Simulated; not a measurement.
Input file for the program: R-wB97M-V/def2-TZVPPD on CH4 (SMILES C) with ghost functions, monomers drawn apart or pushed together. Files ending in .json are basis or fitting sets from the Basis Set Exchange.

Input:
```yaml
crystal:
  periodic: [false, false, false]
  atoms:
    - {symbol: C, position_ang: [-0.00797226, -0.05672570, 0.16889335]}
    - {symbol: H, position_ang: [-0.85349760, 0.21771153, 0.79809041]}
    - {symbol: H, position_ang: [-0.21597898, 0.22549257, -0.86207773]}
    - {symbol: H, position_ang: [0.88816304, 0.45909676, 0.51155769]}
    - {symbol: H, position_ang: [0.15033183, -1.13339962, 0.22228686]}
basis:
  gaussian:
    orbitals: def2-TZVPPD.json
    ghost_atoms:
      - {symbol: S, position_ang: [0.40073795, -0.08478272, 3.80572704]}
      - {symbol: H, position_ang: [0.33799179, 1.02338751, 3.05110871]}
      - {symbol: H, position_ang: [0.41977404, -0.88297233, 2.72706134]}
hamiltonian:
  xc: {name: wB97M-V}
scf: {lower_state_search: off}
```

It printed:

```
WARN dft: RAYON_NUM_THREADS=1 ignored (pool sized by the plan → 1); use --threads N
Functional definition: wB97M-V
these checks for a lower state are left out or cut short: stability, starts, cluster_reference, orbital_swaps, neighbouring_geometries, increment
integrals: 0.10 GiB planned
829 factors; their error is unknown
integrals: 0.14 GiB planned
258 factors; integrals over basis functions are off by at most 3.8e-5 eV
mean field: 0.87 GiB planned
mean field evaluation 1: about -1099.4753 eV, gradient 3.4e1 eV
mean field evaluation 2: about -1100.6541 eV, gradient 2.3e1 eV
mean field evaluation 4: about -1101.8750 eV, gradient 1.1e-1 eV
mean field evaluation 8: about -1101.8677 eV, gradient 3.9e-2 eV
mean field -1101.86772828 eV, -40.4928921416 hartree, gradient 9.8e-6 eV, S^2 0.000000; 0 other end points of the search recorded, 0 dependent functions left out
reference -1101.86776807 eV, -40.4928936038 hartree; 5, 5 occupied and 185, 185 virtual orbitals, 829 factors
Total energy: -1101.86776807 eV, -40.4928936038 hartree
Checks for a lower state left out: stability, starts, cluster_reference, orbital_swaps, neighbouring_geometries, increment
```

Self-consistency was reached.

Cost: about 5 core-seconds (a rough figure).
